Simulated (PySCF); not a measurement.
# triplet C5H5N: levels of theory compared

We compute a comparison of 6 runs (U-wB97X/def2-SVP, UB3LYP/def2-SVP, UBHLYP/def2-SVP, UM06-2X/def2-SVP, UM06-L/def2-SVP, UPBE0/def2-SVP) of triplet C5H5N. The job is set up through a Python script.

Program for the calculation: PySCF 2.14.0.

### 1 The structure to begin with

C5H5N: 11 atoms, total charge 0, spin state triplet. SMILES of the parent species: `C=C/C=C/C#N`. Geometry: relaxed at GFN2-xTB. This is one conformer, not always the lowest. That shape belongs to the parent species and isn't relaxed for this state.

Bond lengths: C1–C2 1.331 Å, C2–C3 1.439 Å, C3–C4 1.343 Å, C4–C5 1.403 Å, C5–N6 1.148 Å, C1–H7 1.076 Å, C1–H8 1.078 Å, C2–H9 1.083 Å, C3–H10 1.083 Å, C4–H11 1.083 Å. Some angles: C1–C2–C3 123.1°, C2–C3–C4 123.4°, C3–C4–C5 122.5°, C4–C5–N6 179.6°, C1–C2–H9 120.4°, C3–C2–H9 116.5°, C2–C1–H7 122.0°, C2–C1–H8 121.5°, C2–C3–H10 117.0°, C4–C3–H10 119.6°.

### 2 The energy at U-wB97X/def2-SVP (run 1)

run.py reads:

```python
from pyscf import gto, dft

system = gto.M(
    atom='''
C        1.633490      -1.382200      -0.554920
C        0.590390      -0.580690      -0.758590
C       -0.085530       0.115660       0.304280
C       -1.140430       0.922410       0.105760
C       -1.786200       1.591890       1.156590
N       -2.319600       2.141630       2.011730
H        2.124780      -1.894630      -1.363540
H        2.028920      -1.551510       0.433280
H        0.207850      -0.424200      -1.759160
H        0.292480      -0.033610       1.307720
H       -1.546150       1.095260      -0.883140
''',
    verbose=3,
    spin=2,
    basis='def2-svp',
    max_memory=1860,
    charge=0,
)

mf = dft.UKS(system, xc='wb97x')
mf.grids.level = 5
mf.conv_tol = 1e-10
mf.kernel()
if not mf.converged:
    mf = mf.newton().run(mf.mo_coeff, mf.mo_occ)

energy = mf.e_tot
print('Final energy', energy)
```

Launch:

```bash
$ OMP_NUM_THREADS=1 python run.py
```

The log of the run:

```text
WARN: HOMO -0.093865274206371 >= LUMO -0.269007083768309

converged SCF energy = -247.866752222967  <S^2> = 2.0378043  2S+1 = 3.0250979
Final energy -247.86675222296734
```

Wall time 1.9 min (1 thread of Arm Neoverse V2, shared host); peak memory 0.6 GiB.

### 3 A single-point energy at UB3LYP/def2-SVP (run 2)

input.py reads:

```python
from pyscf import gto, dft

molecule = gto.M(
    atom='''
C      3.086849    -2.611979    -1.048647
C      1.115675    -1.097345    -1.433527
C     -0.161628     0.218566     0.575006
C     -2.155100     1.743102     0.199857
C     -3.375429     3.008236     2.185638
N     -4.383409     4.047094     3.801619
H      4.015252    -3.580332    -2.576717
H      3.834103    -2.931929     0.818781
H      0.392780    -0.801622    -3.324331
H      0.552707    -0.063514     2.471233
H     -2.921800     2.069741    -1.668893
''',
    basis='def2-svp',
    verbose=3,
    unit='bohr',
    max_memory=1860,
    charge=0,
    spin=2,
)

ks = dft.UKS(molecule, xc='b3lyp')
ks.conv_tol = 1e-10
ks.grids.level = 5
ks.kernel()
if not ks.converged:
    ks = ks.newton().run(ks.mo_coeff, ks.mo_occ)

e_final = ks.e_tot
print('E(%s) = %.9f' % ('B3LYP', e_final))
```

Launch:

```bash
$ OMP_NUM_THREADS=1 python input.py
```

The log of the run:

```text
WARN: HOMO -0.142237996551128 >= LUMO -0.288588962872448

WARN: HOMO -0.128798705459589 >= LUMO -0.167848197197024

WARN: HOMO -0.135419230670717 >= LUMO -0.175068616679281

WARN: HOMO -0.157307900047003 >= LUMO -0.192852757671988

WARN: HOMO -0.15504799445192 >= LUMO -0.18773043507524

WARN: HOMO -0.15504657731434 >= LUMO -0.186344795284202

WARN: HOMO -0.155536065832637 >= LUMO -0.18593846028969

WARN: HOMO -0.155810568445002 >= LUMO -0.185601786128945

WARN: HOMO -0.155861927449923 >= LUMO -0.18558579604474

WARN: HOMO -0.155859014177368 >= LUMO -0.185551286442326

WARN: HOMO -0.155869370757911 >= LUMO -0.185557885916587

WARN: HOMO -0.15589022339385 >= LUMO -0.185571298225875

WARN: HOMO -0.155889435980997 >= LUMO -0.185564164975879

WARN: HOMO -0.155893133658017 >= LUMO -0.185563528759089

WARN: HOMO -0.155893205370038 >= LUMO -0.185562527499944

WARN: HOMO -0.155897040520935 >= LUMO -0.185564148170241

WARN: HOMO -0.155895777241615 >= LUMO -0.185562483923006

WARN: HOMO -0.155896625893218 >= LUMO -0.185563097141351

converged SCF energy = -247.949225302236  <S^2> = 2.0177773  2S+1 = 3.0118282
E(B3LYP) = -247.949225302
```

It took 85 s on 1 thread of Arm Neoverse V2, shared host; peak memory 0.6 GiB.

Runs 3 to 4 aren't shown in full; the table further down has their settings and results.

### 4 A single-point energy at UM06-L/def2-SVP (run 5)

input.py reads:

```python
from pyscf import gto, dft

mol = gto.M(
    atom=[
    ('C', (1.633490, -1.382200, -0.554920)),
    ('C', (0.590390, -0.580690, -0.758590)),
    ('C', (-0.085530, 0.115660, 0.304280)),
    ('C', (-1.140430, 0.922410, 0.105760)),
    ('C', (-1.786200, 1.591890, 1.156590)),
    ('N', (-2.319600, 2.141630, 2.011730)),
    ('H', (2.124780, -1.894630, -1.363540)),
    ('H', (2.028920, -1.551510, 0.433280)),
    ('H', (0.207850, -0.424200, -1.759160)),
    ('H', (0.292480, -0.033610, 1.307720)),
    ('H', (-1.546150, 1.095260, -0.883140)),
],
    verbose=3,
    max_memory=1860,
    spin=2,
    basis='def2-svp',
    charge=0,
)

myscf = dft.UKS(mol)
myscf.xc = 'm06-l'
myscf.conv_tol = 1e-10
myscf.grids.level = 5
myscf.kernel()
if not myscf.converged:
    myscf = myscf.newton().run(myscf.mo_coeff, myscf.mo_occ)

energy = myscf.e_tot
print(f'total energy: {energy:.8f} hartree')
```

Launch:

```bash
$ OMP_NUM_THREADS=1 python input.py
```

The log of the run:

```text
WARN: HOMO -0.159944832156472 >= LUMO -0.303109968782145

WARN: HOMO -0.0987802936080637 >= LUMO -0.173426841820518

WARN: HOMO -0.113778171704092 >= LUMO -0.191687800562919

WARN: HOMO -0.138907936525984 >= LUMO -0.213137897912341

WARN: HOMO -0.137432550190719 >= LUMO -0.208872237246402

WARN: HOMO -0.137852902318074 >= LUMO -0.207908246337027

WARN: HOMO -0.138013025859055 >= LUMO -0.20747608786229

WARN: HOMO -0.138073051687845 >= LUMO -0.206960730949812

WARN: HOMO -0.138134172334622 >= LUMO -0.206919110985643

WARN: HOMO -0.138157551078843 >= LUMO -0.206877756209178

WARN: HOMO -0.138150043125908 >= LUMO -0.206872888534208

WARN: HOMO -0.138153701168394 >= LUMO -0.206881916924351

WARN: HOMO -0.138157772772207 >= LUMO -0.206884459083561

WARN: HOMO -0.138154066834877 >= LUMO -0.206882331113958

WARN: HOMO -0.138155574256944 >= LUMO -0.206883510423614

WARN: HOMO -0.138155539388006 >= LUMO -0.206884211737021

WARN: HOMO -0.138155444711681 >= LUMO -0.206884021998089

WARN: HOMO -0.138155852717556 >= LUMO -0.206884254111394

converged SCF energy = -247.914685759912  <S^2> = 2.0163329  2S+1 = 3.0108689
total energy: -247.91468576 hartree
```

Run time: 3.3 min. Hardware: 1 thread of Arm Neoverse V2, shared host; peak memory 0.63 GiB.

### 5 The energy at UPBE0/def2-SVP (run 6)

input.py reads:

```python
from pyscf import gto, dft

molecule = gto.Mole()
molecule.atom = '''
C      3.086849    -2.611979    -1.048647
C      1.115675    -1.097345    -1.433527
C     -0.161628     0.218566     0.575006
C     -2.155100     1.743102     0.199857
C     -3.375429     3.008236     2.185638
N     -4.383409     4.047094     3.801619
H      4.015252    -3.580332    -2.576717
H      3.834103    -2.931929     0.818781
H      0.392780    -0.801622    -3.324331
H      0.552707    -0.063514     2.471233
H     -2.921800     2.069741    -1.668893
'''
molecule.spin = 2
molecule.verbose = 3
molecule.unit = 'bohr'
molecule.max_memory = 1860
molecule.basis = 'def2-svp'
molecule.build()

mf = dft.UKS(molecule, xc='pbe0')
mf.grids.level = 5
mf.conv_tol = 1e-10
mf.kernel()
if not mf.converged:
    mf = mf.newton().run(mf.mo_coeff, mf.mo_occ)

etot = mf.e_tot
print(f'total energy: {etot:.8f} hartree')
```

Launch:

```bash
$ OMP_NUM_THREADS=1 python input.py
```

The log of the run:

```text
WARN: HOMO -0.137825968499826 >= LUMO -0.288622599112931

WARN: HOMO -0.146385040180678 >= LUMO -0.170876933647429

WARN: HOMO -0.149159952793647 >= LUMO -0.172761974366617

WARN: HOMO -0.168381954495445 >= LUMO -0.186501030615718

WARN: HOMO -0.165976385211364 >= LUMO -0.180402109560615

WARN: HOMO -0.165986286134886 >= LUMO -0.178668236256375

WARN: HOMO -0.166837509056526 >= LUMO -0.178035705384818

WARN: HOMO -0.167088533716437 >= LUMO -0.177706906122104

WARN: HOMO -0.167156522418962 >= LUMO -0.177671117910842

WARN: HOMO -0.16717141034429 >= LUMO -0.177616175631748

WARN: HOMO -0.167227928447866 >= LUMO -0.177624511287559

WARN: HOMO -0.167267791182119 >= LUMO -0.177642574723338

WARN: HOMO -0.167262718062147 >= LUMO -0.17761697080875

WARN: HOMO -0.167286782789252 >= LUMO -0.17762539031645

WARN: HOMO -0.167279461517137 >= LUMO -0.177619102192444

WARN: HOMO -0.16728535417275 >= LUMO -0.177617036163917

WARN: HOMO -0.16728500309793 >= LUMO -0.177616596858694

WARN: HOMO -0.167285322754243 >= LUMO -0.177616667835446

converged SCF energy = -247.646848898909  <S^2> = 2.0243241  2S+1 = 3.0161725
total energy: -247.64684890 hartree
```

It took 83 s on 1 thread of Arm Neoverse V2, shared host; peak memory 0.6 GiB.

### 6 Overview of the runs

| run | level | energy (Eh) | dipole moment (D) | HOMO energy (eV) | ⟨S²⟩ | wall time |
| --- | --- | --- | --- | --- | --- | --- |
| 1 | U-wB97X/def2-SVP | -247.866752 | 4.28 | -6.57 | 2.038 | 1.9 min |
| 2 | UB3LYP/def2-SVP | -247.949225 | 4.24 | -4.24 | 2.018 | 85 s |
| 3 | UBHLYP/def2-SVP | -247.793083 | 4.31 | -5.41 | 2.054 | 92 s |
| 4 | UM06-2X/def2-SVP | -247.818804 | 4.47 | -5.26 | 2.021 | 3.5 min |
| 5 | UM06-L/def2-SVP | -247.914686 | 4.40 | -3.76 | 2.016 | 3.3 min |
| 6 | UPBE0/def2-SVP | -247.646849 | 4.31 | -4.55 | 2.024 | 83 s |

### 7 What came out

| quantity | value |
| --- | --- |
| run 6: total energy | -247.64685 Eh |
| run 6: dipole moment | 4.31 D |
| run 6: HOMO energy (highest over α and β) | -4.55 eV |
| run 6: ⟨S²⟩ | 2.024 |

**Reading.** The dipole moment (its size) runs from 4.24 D (UB3LYP/def2-SVP) to 4.47 D (UM06-2X/def2-SVP). Totals of different functionals can't be ranked against each other. All runs together took 13 min, the longest 3.5 min.
